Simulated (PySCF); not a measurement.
Geometries of 4 isomers of C5H7N, from PBE0-D3(BJ)/def2-SVP geometry optimisation, gas phase in PySCF. One conformer each, no zero-point energy, no frequencies.

Problem. Which isomer lies lowest at this level?
A.
```xyz
13
angstrom
C      2.352    0.798    0.368
C      1.455   -0.018    0.351
C      0.407   -1.005    0.335
N     -0.291   -1.327   -0.914
C     -1.013   -0.596    0.106
C     -1.399    0.842   -0.083
H      3.149    1.518    0.379
H      0.600   -1.873    0.976
H      0.022   -0.692   -1.649
H     -1.766   -1.207    0.618
H     -0.575    1.422   -0.525
H     -2.277    0.922   -0.743
H     -1.658    1.307    0.880
```
B.
```xyz
13
angstrom
C      1.716    0.551    0.360
N      0.283    0.544    0.239
C     -0.501   -0.576    0.181
C     -1.806   -0.184   -0.032
C     -1.808    1.234   -0.112
C     -0.503    1.650    0.056
H      2.047    1.505    0.792
H      2.212    0.418   -0.615
H      2.041   -0.257    1.031
H     -0.066   -1.567    0.300
H     -2.667   -0.846   -0.109
H     -2.669    1.882   -0.263
H     -0.069    2.648    0.062
```
C.
```xyz
13
angstrom
C      0.258    1.353    0.300
C     -0.308    0.003    0.000
C     -1.793   -0.088   -0.142
C      0.463   -1.096   -0.141
C      1.883   -1.076   -0.018
N      3.040   -1.071    0.080
H     -0.166    1.743    1.240
H     -0.024    2.068   -0.490
H      1.352    1.340    0.387
H     -2.130   -1.110   -0.357
H     -2.290    0.258    0.780
H     -2.144    0.575   -0.950
H      0.012   -2.068   -0.361
```
D.
```xyz
13
angstrom
C      2.632   -0.271   -0.345
C      1.448   -0.062   -0.179
C      0.043    0.241    0.006
N     -0.378    1.599   -0.191
C     -0.964   -0.819   -0.379
C     -0.713   -0.532    1.063
H      3.679   -0.459   -0.491
H     -0.149    1.900   -1.137
H      0.128    2.216    0.442
H     -1.887   -0.440   -0.822
H     -0.581   -1.750   -0.802
H     -0.155   -1.261    1.653
H     -1.465    0.045    1.606
```

Solution. B. That is `Cn1cccc1`, 13.9 kcal/mol below the next.

| SMILES | atoms numbered as above | E (Eh) | relative (kcal/mol) | relative (kJ/mol) | dipole (D) |
| --- | --- | --- | --- | --- | --- |
| Cn1cccc1 | [CH3:1][n:2]1[cH:3][cH:4][cH:5][cH:6]1 | -249.01697 | 0.0 | 0.0 | 2.24 |
| CC(C)=CC#N | [CH3:1][C:2]([CH3:3])=[CH:4][C:5]#[N:6] | -248.99476 | 13.9 | 58.3 | 4.71 |
| C#CC1(N)CC1 | [CH:1]#[C:2][C:3]1([NH2:4])[CH2:5][CH2:6]1 | -248.92042 | 60.6 | 253.5 | 0.51 |
| C#C[C@@H]1N[C@@H]1C | [CH:1]#[C:2][C@@H:3]1[NH:4][C@@H:5]1[CH3:6] | -248.91271 | 65.4 | 273.7 | 1.56 |

As drawn, the lowest has an aromatic ring, which the highest lacks; the highest has a three-membered ring, a C≡C bond and an N–H bond, which the lowest lacks.

Cost: 4 timed runs behind this (PBE0-D3(BJ)/def2-SVP geometry optimisation; inputs of 13 atoms) took 11 to 35 s of wall time each, on one thread of Arm Neoverse V2 (where recorded). Some hosts were shared with other jobs, which can slow a run.
